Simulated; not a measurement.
**Relaxing YC2**

All numbers below come from DFT PBE, scalar-relativistic, plane waves, PAW. Cutoff 420 eV, Γ-centred k mesh, Gaussian smearing, no spin polarisation in the final step.

The start puts YC2 on the CaCl2 structure type (Pnnm, No. 58), with Y in place of Ca, C in place of Cl, at a guessed volume.

```xyz
6
Lattice="4.9820 0.0000 0.0000 0.0000 5.1337 0.0000 0.0000 0.0000 3.3533" Properties=species:S:1:pos:R:3 pbc="T T T"
Y     2.4910    2.5668    1.6766
Y     0.0000    0.0000    0.0000
C     1.1209    4.2353    1.6766
C     3.6119    3.4652    0.0000
C     3.8610    0.8984    1.6766
C     1.3700    1.6684    0.0000
```

Cell and atoms relax at zero pressure; the relaxation can't lower the symmetry of the start. After a coarse first stage the cell is made exact in the group found at 0.06 Å.

Formation energies are uncorrected and refer to the elements' standard structures at the same level.

Task: Which crystal results?

Result: It ends in Immm (No. 71). Conventional cell: a = 3.715 Å, b = 4.702 Å, c = 5.022 Å. Y is coordinated by 8 C at 2.52–2.59 Å; C has 1 C at 1.30 Å.

Space group Immm (No. 71). a = 3.715 Å, b = 4.702 Å, c = 5.022 Å, α = 90.00°, β = 90.00°, γ = 90.00°
| atom | site | symmetry | x | y | z |
| --- | --- | --- | --- | --- | --- |
| Y | 2a | mmm | 0.0000 | 0.0000 | 0.0000 |
| C | 4h | m2m | 0.0000 | 0.1382 | 0.5000 |

Task: What are its volume, energy, density and gap?

Result: The volume per atom is 14.62 Å³ and the density is 4.27 g/cm³. The energy over the elements is -0.13 eV/atom and the gap on the 16×16×16 mesh is 0 eV (a metal).

The final run used a 16×16×16 mesh on its 3-atom cell and 0.10 eV smearing. The k mesh leaves about 4 meV/atom of noise in metals. A later test with randomly moved atoms lowered the energy by 82 meV/atom on a coarse mesh, so it isn't stable against such moves and is likely a saddle point held by symmetry. The steps took of the order of 2.7 core-minutes in all.